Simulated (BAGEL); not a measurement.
# C2H5B+ (SMILES B[CH+][CH2]): levels of theory compared

Aim: a comparison of 3 runs (UHF/3-21G, UHF/6-31G*, UHF/def2-SVPD) of C2H5B+. 

The calculation is run with BAGEL 1.2.2.

1 further run of the same task is left out (it didn't finish). Runs told in other sessions of the task aren't counted.

## 1. The structure to begin with

C2H5B+ has 8 atoms, charge +1, and is taken as a doublet. SMILES: `B[CH+][CH2]`. The C3–H8 distance was set to 1.630 Å, away from the relaxed value. At this shape a bond of the SMILES string is far longer than usual.

Bond lengths: B1–C2 1.512 Å, C2–C3 1.337 Å, B1–H4 1.176 Å, B1–H5 1.167 Å, C2–H6 1.102 Å, C3–H7 1.085 Å. Angles: B1–C2–C3 135.1°, B1–C2–H6 106.7°, C3–C2–H6 118.1°, C2–B1–H4 115.3°, C2–B1–H5 127.0°, C2–C3–H7 122.9°, H4–B1–H5 117.6°. A long bond or contact: C3–H8 1.630 Å.

## 2. A single-point energy at UHF/3-21G (density fitting with qzvpp-jkfit) (run 1)

calc.json reads:

```json
{ "bagel" : [

{
  "title" : "molecule",
  "basis" : "3-21g",
  "df_basis" : "qzvpp-jkfit",
  "angstrom" : "true",
  "geometry" : [
    { "atom" : "B", "xyz" : [   -1.384062,    0.815128,   -0.842589 ] },
    { "atom" : "C", "xyz" : [   -0.352402,    0.216178,    0.086251 ] },
    { "atom" : "C", "xyz" : [    0.337818,   -0.928082,    0.124041 ] },
    { "atom" : "H", "xyz" : [   -2.486422,    0.441438,   -0.675879 ] },
    { "atom" : "H", "xyz" : [   -1.207972,    1.638088,   -1.651239 ] },
    { "atom" : "H", "xyz" : [   -0.124022,    0.984738,    0.842721 ] },
    { "atom" : "H", "xyz" : [   -0.019922,   -1.847912,   -0.326659 ] },
    { "atom" : "H", "xyz" : [    1.807600,   -1.045530,    0.819850 ] }
  ]
},
{
  "title" : "uhf",
  "charge" : 1,
  "nopen" : 1
},
{
  "title" : "print",
  "file" : "orbitals.molden",
  "orbitals" : "true"
}

]}
```

Launch:

```console
$ BAGEL_NUM_THREADS=1 BAGEL calc.json > calc.out
```

What it wrote:

```text
* using 1 threads per process

  ===============================================================
  ===============================================================

  *** Geometry ***

  { "atom" : "B", "xyz" : [     -2.615498,      1.540369,     -1.592262 ] },
  { "atom" : "C", "xyz" : [     -0.665943,      0.408517,      0.162991 ] },
  { "atom" : "C", "xyz" : [      0.638384,     -1.753821,      0.234404 ] },
  { "atom" : "H", "xyz" : [     -4.698657,      0.834197,     -1.277226 ] },
  { "atom" : "H", "xyz" : [     -2.282736,      3.095538,     -3.120389 ] },
  { "atom" : "H", "xyz" : [     -0.234368,      1.860885,      1.592512 ] },
  { "atom" : "H", "xyz" : [     -0.037647,     -3.492048,     -0.617296 ] },
  { "atom" : "H", "xyz" : [      3.415869,     -1.975765,      1.549292 ] },

  Number of auxiliary basis functions:      315

  Since a DF basis is specified, we compute 2- and 3-index integrals:
    o Being stored without compression. Storage requirement is 0.003 GB

  Number of basis functions:       37
  Number of electrons      :       22

    * METHOD: MOLECULE                             0.06

  *** Open-shell HF ***

  === Nuclear Repulsion ===
    56.4015690901

      * DIIS with orbital gradients will be used.

  === UHF iteration (3-21g) ===
      0       -102.21798807          0.03469021           0.01
      1       -102.28002159          0.01123939           0.01
      2       -102.28895329          0.00494498           0.01
      3       -102.29206723          0.00305186           0.01
      4       -102.29346599          0.00165016           0.01
      5       -102.29443104          0.00068748           0.01
      6       -102.29464699          0.00029767           0.01
      7       -102.29472287          0.00017231           0.01
      8       -102.29476983          0.00012162           0.01
      9       -102.29482135          0.00009875           0.01
     10       -102.29487409          0.00009067           0.01
     11       -102.29490750          0.00008547           0.01
     12       -102.29498126          0.00008136           0.01
     13       -102.29502178          0.00007910           0.01
     14       -102.29506299          0.00007670           0.01
     15       -102.29513329          0.00006985           0.01
     16       -102.29520142          0.00005660           0.01
     17       -102.29522364          0.00004801           0.01
     18       -102.29525806          0.00002655           0.01
     19       -102.29525961          0.00001876           0.01
     20       -102.29526262          0.00001191           0.01
     21       -102.29526338          0.00000791           0.01
     22       -102.29526533          0.00000513           0.01
     23       -102.29526600          0.00000267           0.01
     24       -102.29526627          0.00000141           0.01
     25       -102.29526630          0.00000075           0.01
     26       -102.29526631          0.00000033           0.01
     27       -102.29526631          0.00000018           0.01
     28       -102.29526631          0.00000007           0.01
     29       -102.29526631          0.00000003           0.01
     30       -102.29526631          0.00000001           0.01
     31       -102.29526631          0.00000001           0.01
    * SCF iteration converged.

    * S^2 (UHF) is 0.7919

    * Permanent dipole moment:
           (   -0.653781,     0.312605,    -0.425925) a.u.

    * METHOD: UHF                                  0.36

    * METHOD: PRINT                                0.00

  ===============================================================
```

Run time: 0.66 s. Hardware: 1 thread of Arm Neoverse V2, shared host.

## 3. A single-point energy at UHF/6-31G(d) (density fitting with qzvpp-jkfit, spherical functions) (run 2)

input.json reads:

```json
{ "bagel" : [

{
  "title" : "molecule",
  "basis" : "6-31gs.json",
  "df_basis" : "qzvpp-jkfit",
  "angstrom" : true,
  "geometry" : [
    { "atom" : "B", "xyz" : [   -1.384062,    0.815128,   -0.842589 ] },
    { "atom" : "C", "xyz" : [   -0.352402,    0.216178,    0.086251 ] },
    { "atom" : "C", "xyz" : [    0.337818,   -0.928082,    0.124041 ] },
    { "atom" : "H", "xyz" : [   -2.486422,    0.441438,   -0.675879 ] },
    { "atom" : "H", "xyz" : [   -1.207972,    1.638088,   -1.651239 ] },
    { "atom" : "H", "xyz" : [   -0.124022,    0.984738,    0.842721 ] },
    { "atom" : "H", "xyz" : [   -0.019922,   -1.847912,   -0.326659 ] },
    { "atom" : "H", "xyz" : [    1.807600,   -1.045530,    0.819850 ] }
  ]
},
{ "title" : "uhf", "charge" : 1, "nopen" : 1 },
{ "title" : "print", "file" : "orbitals.molden", "orbitals" : true }

]}
```

The basis set 6-31G* is read from a file made from the Basis Set Exchange's data (not shown).

Launch:

```console
$ BAGEL_NUM_THREADS=1 BAGEL input.json > input.out
```

What it wrote:

```text
* using 1 threads per process

  ===============================================================
  ===============================================================

  *** Geometry ***

  { "atom" : "B", "xyz" : [     -2.615498,      1.540369,     -1.592262 ] },
  { "atom" : "C", "xyz" : [     -0.665943,      0.408517,      0.162991 ] },
  { "atom" : "C", "xyz" : [      0.638384,     -1.753821,      0.234404 ] },
  { "atom" : "H", "xyz" : [     -4.698657,      0.834197,     -1.277226 ] },
  { "atom" : "H", "xyz" : [     -2.282736,      3.095538,     -3.120389 ] },
  { "atom" : "H", "xyz" : [     -0.234368,      1.860885,      1.592512 ] },
  { "atom" : "H", "xyz" : [     -0.037647,     -3.492048,     -0.617296 ] },
  { "atom" : "H", "xyz" : [      3.415869,     -1.975765,      1.549292 ] },

  Number of auxiliary basis functions:      315

  Since a DF basis is specified, we compute 2- and 3-index integrals:
    o Being stored without compression. Storage requirement is 0.007 GB

  Number of basis functions:       52
  Number of electrons      :       22

    * METHOD: MOLECULE                             0.07

  *** Open-shell HF ***

  === Nuclear Repulsion ===
    56.4015690901

      * DIIS with orbital gradients will be used.

  === UHF iteration (6-31gs.json) ===
      0       -102.78174300          0.03013282           0.02
      1       -102.85339560          0.01047950           0.02
      2       -102.86517406          0.00477938           0.02
      3       -102.86900614          0.00290544           0.02
      4       -102.87135310          0.00149143           0.02
      5       -102.87271142          0.00061260           0.02
      6       -102.87298150          0.00031236           0.02
      7       -102.87307974          0.00015999           0.02
      8       -102.87313830          0.00009276           0.02
      9       -102.87319550          0.00006601           0.02
     10       -102.87323518          0.00005998           0.02
     11       -102.87326280          0.00005797           0.02
     12       -102.87329758          0.00005801           0.02
     13       -102.87331696          0.00005804           0.02
     14       -102.87331952          0.00005843           0.02
     15       -102.87331515          0.00005783           0.02
     16       -102.87334443          0.00005658           0.02
     17       -102.87337668          0.00005396           0.02
     18       -102.87348232          0.00005133           0.02
     19       -102.87360412          0.00004352           0.02
     20       -102.87373115          0.00002009           0.02
     21       -102.87374014          0.00001024           0.02
     22       -102.87374604          0.00001988           0.02
     23       -102.87374588          0.00000493           0.02
     24       -102.87374555          0.00000664           0.02
     25       -102.87374628          0.00000101           0.02
     26       -102.87374630          0.00000050           0.02
     27       -102.87374631          0.00000020           0.02
     28       -102.87374631          0.00000012           0.02
     29       -102.87374631          0.00000006           0.02
     30       -102.87374631          0.00000003           0.02
     31       -102.87374631          0.00000003           0.02
     32       -102.87374631          0.00000002           0.02
     33       -102.87374631          0.00000001           0.03
    * SCF iteration converged.

    * S^2 (UHF) is 0.8043

    * Permanent dipole moment:
           (   -0.609600,     0.300615,    -0.398048) a.u.

    * METHOD: UHF                                  0.80

    * METHOD: PRINT                                0.01

  ===============================================================
```

It took 1.1 s on 1 thread of Arm Neoverse V2, shared host.

## 4. A single-point energy at UHF/def2-SVPD (density fitting with qzvpp-jkfit) (run 3)

job.json reads:

```json
{ "bagel" : [

{
  "title" : "molecule",
  "basis" : "def2-svpd.json",
  "df_basis" : "qzvpp-jkfit",
  "angstrom" : true,
  "geometry" : [
    { "atom" : "B", "xyz" : [   -1.384062,    0.815128,   -0.842589 ] },
    { "atom" : "C", "xyz" : [   -0.352402,    0.216178,    0.086251 ] },
    { "atom" : "C", "xyz" : [    0.337818,   -0.928082,    0.124041 ] },
    { "atom" : "H", "xyz" : [   -2.486422,    0.441438,   -0.675879 ] },
    { "atom" : "H", "xyz" : [   -1.207972,    1.638088,   -1.651239 ] },
    { "atom" : "H", "xyz" : [   -0.124022,    0.984738,    0.842721 ] },
    { "atom" : "H", "xyz" : [   -0.019922,   -1.847912,   -0.326659 ] },
    { "atom" : "H", "xyz" : [    1.807600,   -1.045530,    0.819850 ] }
  ]
},
{ "title" : "uhf", "charge" : 1, "nopen" : 1 },
{ "title" : "print", "file" : "orbitals.molden", "orbitals" : true }

]}
```

The basis set def2-SVPD is read from a file made from the Basis Set Exchange's data (not shown).

Launch:

```console
$ BAGEL_NUM_THREADS=1 BAGEL job.json > job.out
```

What it wrote:

```text
* using 1 threads per process

  ===============================================================
  ===============================================================

  *** Geometry ***

  { "atom" : "B", "xyz" : [     -2.615498,      1.540369,     -1.592262 ] },
  { "atom" : "C", "xyz" : [     -0.665943,      0.408517,      0.162991 ] },
  { "atom" : "C", "xyz" : [      0.638384,     -1.753821,      0.234404 ] },
  { "atom" : "H", "xyz" : [     -4.698657,      0.834197,     -1.277226 ] },
  { "atom" : "H", "xyz" : [     -2.282736,      3.095538,     -3.120389 ] },
  { "atom" : "H", "xyz" : [     -0.234368,      1.860885,      1.592512 ] },
  { "atom" : "H", "xyz" : [     -0.037647,     -3.492048,     -0.617296 ] },
  { "atom" : "H", "xyz" : [      3.415869,     -1.975765,      1.549292 ] },

  Number of auxiliary basis functions:      315

  Since a DF basis is specified, we compute 2- and 3-index integrals:
    o Being stored without compression. Storage requirement is 0.025 GB

  Number of basis functions:      100
  Number of electrons      :       22

    * METHOD: MOLECULE                             0.10

  *** Open-shell HF ***

  === Nuclear Repulsion ===
    56.4015690901

      * DIIS with orbital gradients will be used.

  === UHF iteration (def2-svpd.json) ===
      0       -102.68553816          0.02148330           0.04
      1       -102.77427260          0.00943897           0.04
      2       -102.78979668          0.00396236           0.04
      3       -102.79457119          0.00228355           0.05
      4       -102.79775740          0.00111906           0.05
      5       -102.79922405          0.00059145           0.05
      6       -102.79969701          0.00029161           0.05
      7       -102.79984354          0.00015274           0.05
      8       -102.79993363          0.00007756           0.05
      9       -102.79997768          0.00005358           0.04
     10       -102.80002290          0.00004266           0.05
     11       -102.80005404          0.00003838           0.05
     12       -102.80008594          0.00003737           0.05
     13       -102.80013747          0.00003587           0.05
     14       -102.80017203          0.00003533           0.05
     15       -102.80023116          0.00003309           0.06
     16       -102.80035391          0.00002268           0.05
     17       -102.80038442          0.00001676           0.05
     18       -102.80040707          0.00000737           0.04
     19       -102.80041028          0.00000588           0.05
     20       -102.80040913          0.00000655           0.05
     21       -102.80041028          0.00000136           0.04
     22       -102.80041043          0.00000075           0.05
     23       -102.80041047          0.00000048           0.05
     24       -102.80041047          0.00000034           0.05
     25       -102.80041047          0.00000026           0.05
     26       -102.80041047          0.00000016           0.05
     27       -102.80041047          0.00000005           0.05
     28       -102.80041047          0.00000003           0.05
     29       -102.80041047          0.00000002           0.05
     30       -102.80041047          0.00000001           0.04
    * SCF iteration converged.

    * S^2 (UHF) is 0.7909

    * Permanent dipole moment:
           (   -0.628832,     0.318038,    -0.416464) a.u.

    * METHOD: UHF                                  1.50

    * METHOD: PRINT                                0.02

  ===============================================================
```

It took 1.9 s on 1 thread of Arm Neoverse V2, shared host.

## 5. The series

```
run                                                               level  energy (Eh)   ⟨S²⟩  wall time
  1                        UHF/3-21G (density fitting with qzvpp-jkfit)  -102.295266  0.792     0.66 s
  2  UHF/6-31G* (density fitting with qzvpp-jkfit, spherical functions)  -102.873746  0.804      1.1 s
  3                    UHF/def2-SVPD (density fitting with qzvpp-jkfit)  -102.800410  0.791      1.9 s
```

## 6. What came out

```
           quantity          value
run 3: total energy  -102.80041 Eh
        run 3: ⟨S²⟩          0.791
```

**Reading.** Over the runs the total energy spans 15.741 eV. All runs together took 3.7 s, the longest 1.9 s.
